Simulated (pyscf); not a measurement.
`[Cl][CH][Cl]` [doublet] + `[ClH]` → `[Cl][CH2][Cl]` + `[Cl]` [doublet] (hydrogen abstraction; doublet surface; Cl–H broken, C–H formed). PySCF, gas phase, ωB97X-D3(BJ)/def2-SVP geometries. Correlated levels are frozen-core, on RHF or UHF. ΔMP2 is the change of the MP2 total energy from the triple- to the quadruple-zeta basis. Energies in eV from the separated reactants.

```csv
level,barrier,reaction energy
ωB97X-D3(BJ)/def2-TZVP,0.25,+0.18
PBE/def2-TZVP,-0.04,+0.39
B3LYP-D3(BJ)/def2-TZVP,0.07,+0.19
M06-2X/def2-TZVP,0.21,+0.12
HF/def2-TZVP,0.88,-0.16
CCSD(T)/def2-TZVPP,0.34,+0.11
CCSD(T)/def2-TZVPP + ΔMP2(QZVPP),0.34,+0.14
```

Of the functionals in the table, ωB97X-D3(BJ) is closest to CCSD(T)/def2-TZVPP + ΔMP2(QZVPP) in the barrier (0.09 eV apart) and PBE least close (0.38 eV); that level has limits of its own. On the product side the descent ends in what is likely a three-electron adduct, which functionals tend to overbind (not fully relaxed), 0.22 eV under the separated species and 0.30 eV under the saddle at ωB97X-D3(BJ)/def2-TZVP. At PBE this geometry lies under the reactants; that is no barrier but a single point on another level's saddle, and it doesn't tell where PBE's own saddle lies, if it has one. At B3LYP-D3(BJ) the saddle lies under the separated products, which points to a path from their complex (located at ωB97X-D3(BJ) alone), and parting the products costs more than the saddle. At PBE this geometry lies under the product side: in single points on another level's saddle the reverse barrier vanishes, and the forward threshold there is about the reaction energy. One saddle was located; it need not be the lowest between these sides. The angle at the transferred H is 175°. The CCSD(T) − MP2 part came from the unnamed code, without density fitting, on the same reference. Left out: the spin-orbit lowering of Cl.
